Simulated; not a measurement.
The input, for the program:

```yaml
crystal:
  periodic: [false, false, false]
  atoms:
    - {symbol: B, position_ang: [0.000000, 0.000000, 0.215205]}
    - {symbol: S, position_ang: [0.000000, 0.000000, -2.224635]}
    - {symbol: H, position_ang: [0.000000, 0.000000, 2.009430]}
basis:
  gaussian: {orbitals: x2c-TZVPPall, fitting: {mean_field: def2-universal-jkfit}}
magnetization: {spin_polarized: false, initial_magnetization: 1}
correlation: {active_space: {ras: {orbitals: [4, 1, 76], electrons: 9, max_holes: 2, max_particles: 2}, fixed_orbitals: true}}
```

```sh
$ dft run in.yaml --threads 1 --pin off --events-out ev --progress --plain --max-ram 2393MiB
```

(1) How does this run end?

Results:

(1) Refused. The input was made wrong on purpose (multiplicity of wrong parity), so the run isn't a sound calculation of what was asked.
```
Error: a molecule whose nuclei and cores have a total charge of 22 cannot have a net charge of 0 together with 1 unpaired electrons
```

Run time: the run behind this (3 atoms in its input) lasted 0.03 s of wall time on one thread of Arm Neoverse V1. The host was shared with other jobs. The program was a development build.
